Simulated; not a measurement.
# Telling isomers of C2H3S+ apart by their spectra

These gas-phase data were calculated for one isomer of C2H3S+ at BLYP-D3(BJ)/def2-SVP (harmonic, unscaled wavenumbers; equilibrium rotational constants with average atomic masses):

- rotational constants: 26.85, 10.94, 8.225 GHz
- all wavenumbers above 1500 cm⁻¹: 3123, 3121, 3013

Candidates:

(1) `CC#[S+]`, a singlet
(2) `C1=[S+]C1`, a singlet
(3) `C=C=[SH+]`, a singlet

Task: Assign the data to one candidate and say why. Where the bands don't settle it, estimate the moments of inertia from typical bond lengths.

Result: Candidate (2). 3 modes lie between 2750 and 3290 cm⁻¹, one for each C–H bond, while (3) has 2. The rotational constants decide the rest: (1) would give 151.9, 5.148, 5.148 GHz.

The same quantities for all candidates:

```tsv
	rotational constants (GHz)	wavenumbers above 1500 cm⁻¹	E above the lowest, BLYP-D3(BJ)/def2-SVP (kcal/mol)
(1)	151.9, 5.148, 5.148	2990, 2990, 2906, 1633	0.0
(2)	26.85, 10.94, 8.225	3123, 3121, 3013	30.0
(3)	138.1, 5.243, 5.242	3085, 3002, 2434, 1798	24.4
```

Harmonic stretches to hydrogen usually lie a few per cent above observed fundamentals. Each candidate is one conformer. Programs: an electronic-structure code.

Run times: 6 timed runs behind this (inputs of 6 atoms) took 7.8 to 57 s of wall time each (median 31 s), on one thread of Intel Xeon at 2.5 GHz (Skylake/Cascade Lake). Launch command: `dft run input.yaml --threads 1 --pin off --max-ram 2610MiB --events-out events.jsonl --progress --plain --runs-dir runs`. The hosts were shared, so the times are rough. The program was a development build.
